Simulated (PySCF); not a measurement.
**One shape, several levels: O2F (SMILES [O]OF)**

Aim: a comparison of 6 runs (U-r2SCAN/def2-TZVPPD, U-wB97M-V/def2-TZVPPD, U-wB97X/def2-TZVPPD, UBHLYP/def2-TZVPPD, UM06-L/def2-TZVPPD, UPBE/def2-TZVPPD) of O2F. The job is set up through a Python script.

The calculation is run with PySCF 2.14.0.

**1. The system as given**

O2F has 3 atoms, charge 0, and is taken as a doublet. SMILES: `[O]OF`. The shape is that of a PBE0-D4/def2-TZVP optimisation.

Bond lengths: O1–O2 1.181 Å. A long bond or contact: O2–F3 1.573 Å.

**2. The energy at U-r2SCAN/def2-TZVPPD (run 1)**

calc.py reads:

```python
from pyscf import gto, dft

mol = gto.M(
    atom='O 0.933400 -0.295440 0.482240; O 0.133270 0.497870 0.127930; F -1.066650 -0.202430 -0.610160',
    charge=0,
    spin=1,
    max_memory=1860,
    basis='def2-tzvppd',
    verbose=3,
)

calc0 = dft.UKS(mol)
calc0.xc = 'r2scan'
calc0.grids.level = 5
calc0.conv_tol = 1e-10
calc0.kernel()
if not calc0.converged:
    calc0 = calc0.newton().run(calc0.mo_coeff, calc0.mo_occ)

energy = calc0.e_tot
print('E = %.10f Eh' % energy)
```

The run is started by

```bash
OMP_NUM_THREADS=1 python calc.py
```

The program printed:

```text
WARN: HOMO -0.236341566484143 >= LUMO -0.236341566484136

converged SCF energy = -250.081367319696  <S^2> = 0.76688943  2S+1 = 2.0168187
E = -250.0813673197 Eh
```

Wall time 66 s (1 thread of Arm Neoverse V2, shared host); peak memory 0.71 GiB.

**3. A single-point energy at U-wB97M-V/def2-TZVPPD (run 2)**

job.py reads:

```python
# 15499-23-7
from pyscf import gto, dft

mol = gto.M(
    atom='O 0.933400 -0.295440 0.482240; O 0.133270 0.497870 0.127930; F -1.066650 -0.202430 -0.610160',
    charge=0,
    spin=1,
    verbose=3,
    basis='def2-tzvppd',
    max_memory=1860,
)

mf = dft.UKS(mol, xc='wb97m-v')
mf.conv_tol = 1e-10
mf.grids.level = 5
mf.nlcgrids.level = 1
mf.kernel()
if not mf.converged:
    mf = mf.newton().run(mf.mo_coeff, mf.mo_occ)

e_final = mf.e_tot
print('E = %.10f Eh' % e_final)
```

The run is started by

```bash
OMP_NUM_THREADS=1 python job.py
```

The program printed:

```text
converged SCF energy = -250.112141515106  <S^2> = 0.79766287  2S+1 = 2.0471081
E = -250.1121415151 Eh
```

Wall time 1.9 min (1 thread of Arm Neoverse V2, shared host); peak memory 0.71 GiB.

Run 3 isn't shown in full; the table further down has it.

**4. A single-point energy at UBHLYP/def2-TZVPPD (run 4)**

input.py reads:

```python
from pyscf import gto, dft

mol = gto.M(
    atom='''
O      0.933400    -0.295440     0.482240
O      0.133270     0.497870     0.127930
F     -1.066650    -0.202430    -0.610160
''',
    max_memory=1860,
    spin=1,
    charge=0,
    basis='def2-tzvppd',
    verbose=3,
)

myscf = dft.UKS(mol)
myscf.xc = 'bhandhlyp'
myscf.conv_tol = 1e-10
myscf.grids.level = 5
myscf.kernel()
if not myscf.converged:
    myscf = myscf.newton().run(myscf.mo_coeff, myscf.mo_occ)

e_tot = myscf.e_tot
print(f'total energy: {e_tot:.8f} hartree')
```

The run is started by

```bash
OMP_NUM_THREADS=1 python input.py
```

The program printed:

```text
WARN: HOMO -0.238273398589094 >= LUMO -0.238273398589136

SCF not converged.
SCF energy = -250.040600028806 after 50 cycles  <S^2> = 0.87850379  2S+1 = 2.1246212
converged SCF energy = -250.046743169334  <S^2> = 1.0538363  2S+1 = 2.283713
total energy: -250.04674317 hartree
```

Wall time 3.4 min (1 thread of Arm Neoverse V2, shared host); peak memory 0.81 GiB.

Run 5 isn't shown in full; the table further down has it.

**5. A single-point energy at UPBE/def2-TZVPPD (run 6)**

start.xyz reads:

```xyz
3

O      0.933400    -0.295440     0.482240
O      0.133270     0.497870     0.127930
F     -1.066650    -0.202430    -0.610160
```

job.py reads:

```python
from pyscf import gto, dft

system = gto.M(
    atom='start.xyz',
    verbose=3,
    max_memory=1860,
    basis='def2-tzvppd',
    spin=1,
)

calc0 = dft.UKS(system)
calc0.xc = 'pbe'
calc0.conv_tol = 1e-10
calc0.grids.level = 5
calc0.kernel()
if not calc0.converged:
    calc0 = calc0.newton().run(calc0.mo_coeff, calc0.mo_occ)

etot = calc0.e_tot
print('E = %.10f Eh' % etot)
```

The run is started by

```bash
OMP_NUM_THREADS=1 python job.py
```

The program printed:

```text
WARN: HOMO -0.22951880638837 >= LUMO -0.229518806388356

converged SCF energy = -249.968306609217  <S^2> = 0.75444485  2S+1 = 2.0044399
E = -249.9683066092 Eh
```

It took 23 s on 1 thread of Arm Neoverse V2, shared host; peak memory 0.65 GiB.

**6. Overview of the runs**

```tsv
run	level	nlc grid	energy (Eh)	dipole moment (D)	HOMO energy (eV)	LUMO energy (eV)	wall time
1	U-r2SCAN/def2-TZVPPD	–	-250.081367	1.63	-8.02	-5.26	66 s
2	U-wB97M-V/def2-TZVPPD	1	-250.112142	1.65	-12.10	-1.79	1.9 min
3	U-wB97X/def2-TZVPPD	–	-250.113539	1.65	-12.20	-1.70	51 s
4	UBHLYP/def2-TZVPPD	–	-250.046743	1.38	-11.84	-2.34	3.4 min
5	UM06-L/def2-TZVPPD	–	-250.149383	1.62	-7.56	-5.17	66 s
6	UPBE/def2-TZVPPD	–	-249.968307	1.59	-7.41	-5.63	23 s
```

**7. What came out**

| quantity | value |
| --- | --- |
| run 6: total energy | -249.96831 Eh |
| run 6: dipole moment | 1.59 D |
| run 6: HOMO energy (highest over α and β) | -7.41 eV |
| run 6: LUMO energy (lowest over α and β) | -5.63 eV |
| run 6: ⟨S²⟩ | 0.754 |

In words: The dipole moment (its size) runs from 1.38 D (UBHLYP/def2-TZVPPD) to 1.65 D (U-wB97M-V/def2-TZVPPD). Totals of different functionals can't be ranked against each other. Spin contamination of the reference: run 4 ⟨S²⟩ = 1.05. All runs together took 8.7 min, the longest 3.4 min.
